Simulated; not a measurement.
hcp Ti, treated with PBE (plane waves, PAW).

Settings: plane-wave cutoff 500 eV, 20×20×1 k mesh (along the axes of the cell as run), Fermi–Dirac smearing 0.1 eV, scalar-relativistic PAW data made under PBE.

Q: Give the computed surface energy of the (10-11) face and work function of the (10-11) face.

A: 
* **surface energy of the (10-11) face**: 1.92 J/m²
* **work function of the (10-11) face**: 4.02 eV

The slab of 12 atoms is relaxed and unreconstructed.

Cost on a shared machine: very roughly 30 core-minutes.
